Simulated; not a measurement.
System: 1T (CdI2-type) ZrTe2. Method: r²SCAN+rVV10 (PAW).

Numerical settings: plane-wave cutoff 560 eV, 18×18×8 k mesh (along the axes of the cell as run), Fermi–Dirac smearing 0.05 eV, scalar-relativistic PAW data made under PBE.

Response to compression and expansion:

Shape and atoms are relaxed at each volume.

```
V (Å³/atom)  P (GPa)  c (Å)  a (Å)
-----------  -------  -----  -----
29.650          1.23  6.579  3.951
30.268          0.56  6.645  3.972
30.886          0.01  6.718  3.991
31.503         -0.44  6.802  4.006
32.121         -0.80  6.892  4.018
```

Note: the relaxation could not lower the start's symmetry, so the cell can be a saddle point above a distorted one; the bulk modulus comes from volumes at which shape and atoms were relaxed.

The program is a quantum-chemistry and plane-wave code.
